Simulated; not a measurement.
Input file:

```yaml
crystal:
  periodic: [false, false, false]
  atoms:
    - {symbol: As, position_ang: [0.466714, -0.075554, 3.302280]}
    - {symbol: As, position_ang: [0.239877, -0.312993, -5.075287]}
    - {symbol: H, position_ang: [-0.873759, 0.632139, 3.455885]}
    - {symbol: H, position_ang: [-0.157170, -1.455351, 3.455312]}
    - {symbol: H, position_ang: [0.324338, 1.211760, -5.138190]}
basis:
  gaussian: {orbitals: cc-pVDZ}
magnetization: {spin_polarized: false, initial_magnetization: 1}
correlation: {method: bccd_t, electrons: outside_noble_gas}
scf: {lower_state_search: off}
```

```sh
$ dft run in.yaml --threads 1 --pin off --events-out ev --progress --plain --max-ram 2393MiB
```

(1) Roughly how long does this take on 1 thread of Arm Neoverse V1, shared host, and how much host memory?

```
these checks for a lower state are left out or cut short: stability, starts, cluster_reference, orbital_swaps, neighbouring_geometries, increment
789 factors; integrals over basis functions are off by at most 1.3e-3 eV
mean field evaluation 1: about -121626.5055 eV, gradient 1.9e1 eV
mean field evaluation 2: about -121626.5058 eV, gradient 1.9e1 eV
mean field evaluation 4: about -121633.8442 eV, gradient 6.7e0 eV
mean field evaluation 8: about -121634.0601 eV, gradient 6.4e-1 eV
mean field evaluation 16: about -121634.0620 eV, gradient 1.7e-3 eV
mean field evaluation 32: about -121634.0628 eV, gradient 9.2e-6 eV
mean field -121634.06275623 eV, -4469.9693597626 hartree, gradient 1.9e-6 eV, S^2 0.750000; 0 other end points of the search recorded, 0 dependent functions left out
28 core orbitals not correlated: weight in the atoms' cores, before any rotation towards them, 1.000 or more for the frozen orbitals, at most 0.000 for the correlated occupied ones
reference -121634.06275623 eV, -4469.9693597626 hartree; 7, 6 occupied and 34, 35 virtual orbitals, 789 factors
second order -5.04962177 eV of doubles, -0.06306464 eV of singles
cycle   1  -6.06567777 eV  change   -9.5e-1 eV  update   8.0e-2
cycle   2  -6.41748247 eV  change   -3.5e-1 eV  update   3.9e-2
cycle   3  -6.45814302 eV  change   -4.1e-2 eV  update   2.4e-2
cycle   4  -6.49280115 eV  change   -3.5e-2 eV  update   1.9e-2
cycle   5  -6.53443781 eV  change   -4.2e-2 eV  update   1.3e-2
cycle   6  -6.55467453 eV  change   -2.0e-2 eV  update   5.0e-3
cycle   7  -6.55921468 eV  change   -4.5e-3 eV  update   1.4e-3
cycle   8  -6.55838513 eV  change    8.3e-4 eV  update   4.5e-4
cycle   9  -6.55840704 eV  change   -2.2e-5 eV  update   1.4e-4
cycle  10  -6.55844846 eV  change   -4.1e-5 eV  update   4.3e-5
cycle  11  -6.55843891 eV  change    9.5e-6 eV  update   1.8e-5
cycle  12  -6.55843849 eV  change    4.3e-7 eV  update   5.9e-6
perturbative correction -0.21877366 eV, -0.0080397837 hartree
Total energy: -121640.83996838 eV, -4470.2184177152 hartree
Checks for a lower state left out: stability, starts, cluster_reference, orbital_swaps, neighbouring_geometries, increment
```

Answers

(1) 4 s wall and 0.32 GiB.
